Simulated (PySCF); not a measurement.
# One shape, several levels: CHCl3 (chloroform)

We compute a comparison of 6 runs (BLYP/6-311+G**, CAM-B3LYP/6-311+G**, PBE/6-311+G**, r2SCAN/6-311+G**, wB97X/6-311+G**, CCSD(T)/6-311+G**) of CHCl3 (chloroform). Input form: a Python script.

The calculation is run with PySCF 2.14.0.

### 1 The structure to begin with

CHCl3 has 5 atoms, charge 0, and is taken as a singlet. SMILES: `ClC(Cl)Cl`. Geometry: relaxed at GFN2-xTB.

Bond lengths: Cl1–C2 1.769 Å, C2–Cl3 1.770 Å, C2–Cl4 1.770 Å, C2–H5 1.092 Å. Angles: Cl1–C2–Cl3 110.2°, Cl1–C2–Cl4 110.2°, Cl3–C2–Cl4 110.2°, Cl1–C2–H5 108.8°, Cl3–C2–H5 108.7°, Cl4–C2–H5 108.7°.

### 2 The energy at BLYP/6-311+G(d,p) (run 1)

Contents of run.py:

```python
from pyscf import gto, dft

mol = gto.Mole()
mol.atom = [
    ('Cl', (-0.678410, 0.381220, 1.549280)),
    ('C', (0.058690, 0.102080, -0.034530)),
    ('Cl', (1.227150, -1.223440, 0.060520)),
    ('Cl', (-1.189720, -0.268830, -1.232630)),
    ('H', (0.582280, 1.008980, -0.342660)),
]
mol.spin = 0
mol.basis = '6-311+g**'
mol.verbose = 3
mol.max_memory = 1860
mol.charge = 0
mol.build()

calc0 = dft.RKS(mol, xc='blyp')
calc0.grids.level = 5
calc0.conv_tol = 1e-10
calc0.kernel()
if not calc0.converged:
    calc0 = calc0.newton().run(calc0.mo_coeff, calc0.mo_occ)

e_final = calc0.e_tot
print('Final energy', e_final)
```

Command:

```sh
OMP_NUM_THREADS=1 python run.py
```

The log of the run:

```text
converged SCF energy = -1419.31350342365
Final energy -1419.3135034236495
```

Wall time 19 s (1 thread of Arm Neoverse V2, shared host); peak memory 0.65 GiB.

### 3 The energy at CAM-B3LYP/6-311+G(d,p) (run 2)

Contents of input.py:

```python
from pyscf import gto, dft

molecule = gto.Mole()
molecule.atom = '''
Cl    -0.678410     0.381220     1.549280
C      0.058690     0.102080    -0.034530
Cl     1.227150    -1.223440     0.060520
Cl    -1.189720    -0.268830    -1.232630
H      0.582280     1.008980    -0.342660
'''
molecule.max_memory = 1860
molecule.verbose = 4
molecule.charge = 0
molecule.basis = '6-311+g**'
molecule.build()

mf = dft.RKS(molecule, xc='cam-b3lyp')
mf.grids.level = 5
mf.conv_tol = 1e-10
mf.kernel()
if not mf.converged:
    mf = mf.newton().run(mf.mo_coeff, mf.mo_occ)

energy = mf.e_tot
print('E = %.10f Eh' % energy)
```

Command:

```sh
OMP_NUM_THREADS=1 python input.py
```

The log of the run:

```text
PySCF version 2.14.0

[... 73 lines left out ...]
converged SCF energy = -1419.35442390284
E = -1419.3544239028 Eh
```

Run time: 31 s. Hardware: 1 thread of Arm Neoverse V2, shared host; peak memory 0.65 GiB.

Runs 3 to 4 aren't shown in full; the table further down has their settings and results.

### 4 The energy at wB97X/6-311+G(d,p) (run 5)

Contents of job.py:

```python
from pyscf import gto, dft

molecule = gto.Mole()
molecule.atom = '''
Cl    -1.282009     0.720401     2.927715
C      0.110908     0.192903    -0.065252
Cl     2.318977    -2.311967     0.114366
Cl    -2.248245    -0.508015    -2.329333
H      1.100350     1.906696    -0.647534
'''
molecule.basis = '6-311+g**'
molecule.spin = 0
molecule.max_memory = 1860
molecule.unit = 'bohr'
molecule.verbose = 3
molecule.build()

mf = dft.RKS(molecule, xc='wb97x')
mf.conv_tol = 1e-10
mf.grids.level = 5
mf.kernel()
if not mf.converged:
    mf = mf.newton().run(mf.mo_coeff, mf.mo_occ)

e_final = mf.e_tot
print('E(%s) = %.9f' % ('WB97X', e_final))
```

Command:

```sh
OMP_NUM_THREADS=1 python job.py
```

The log of the run:

```text
converged SCF energy = -1419.31828423151
E(WB97X) = -1419.318284232
```

Run time: 33 s. Hardware: 1 thread of Arm Neoverse V2, shared host; peak memory 0.65 GiB.

### 5 A single-point energy at CCSD(T)/6-311+G(d,p) (run 6)

Contents of job.py:

```python
from pyscf import gto, scf, cc

molecule = gto.Mole()
molecule.atom = '''
Cl    -1.282009     0.720401     2.927715
C      0.110908     0.192903    -0.065252
Cl     2.318977    -2.311967     0.114366
Cl    -2.248245    -0.508015    -2.329333
H      1.100350     1.906696    -0.647534
'''
molecule.spin = 0
molecule.basis = '6-311+g**'
molecule.max_memory = 1860
molecule.unit = 'bohr'
molecule.verbose = 4
molecule.build()

mf = scf.RHF(molecule)
mf.conv_tol = 1e-10
mf.kernel()
if not mf.converged:
    mf = mf.newton().run(mf.mo_coeff, mf.mo_occ)

mycc = cc.CCSD(mf, frozen=16)
mycc.kernel()
e_t = mycc.ccsd_t()
energy = mycc.e_tot + e_t
print(f'total energy: {energy:.8f} hartree')
```

Command:

```sh
OMP_NUM_THREADS=1 python job.py
```

The log of the run:

```text
PySCF version 2.14.0

[... 61 lines left out ...]
converged SCF energy = -1416.9599712387
[... 12 lines left out ...]
Init t2, MP2 energy = -1417.52691202137  E_corr(MP2) -0.566940782677806
[... 11 lines left out ...]
CCSD converged
[... 2 lines left out ...]
total energy: -1417.58579473 hartree
```

It took 89 s on 1 thread of Arm Neoverse V2, shared host; peak memory 0.91 GiB.

### 6 Overview of the runs

```tsv
run	level	integration grid	frozen core orbitals	energy (Eh)	dipole moment (D) of the reference	HOMO energy (eV)	LUMO energy (eV)	wall time
1	BLYP/6-311+G**	5	–	-1419.313503	1.16	-7.37	-2.01	19 s
2	CAM-B3LYP/6-311+G**	5	–	-1419.354424	1.25	-10.35	0.02	31 s
3	PBE/6-311+G**	5	–	-1418.727436	1.17	-7.53	-2.11	19 s
4	r2SCAN/6-311+G**	5	–	-1419.218842	1.23	-7.88	-1.93	36 s
5	wB97X/6-311+G**	5	–	-1419.318284	1.29	-11.42	1.11	33 s
6	CCSD(T)/6-311+G**	–	16	-1417.585795	1.37	-12.33	1.88	89 s
```

### 7 What came out

| quantity | value |
| --- | --- |
| run 6: total energy | -1417.58579 Eh |
| run 6: dipole moment (Hartree–Fock density) | 1.37 D |
| run 6: HOMO energy (Hartree–Fock orbitals) | -12.33 eV |
| run 6: LUMO energy (Hartree–Fock orbitals) | 1.88 eV |
| run 6: HOMO–LUMO gap (Hartree–Fock orbitals) | 14.22 eV |
| run 6: correlation energy (16 core orbitals frozen) | -625.8 mEh |
| run 6: (T) correction | -19.62 mEh |
| run 6: T1 diagnostic | 0.010 |

What this shows: Over runs 1, 2, 3, 4, 5 the dipole moment (its size) runs from 1.16 D (BLYP/6-311+G**) to 1.29 D (wB97X/6-311+G**). Over runs 1, 2, 3, 4, 5 the HOMO–LUMO gap runs from 5.36 eV (BLYP/6-311+G**) to 12.53 eV (wB97X/6-311+G**). Totals of different functionals can't be ranked against each other. All runs together took 3.8 min, the longest 89 s.
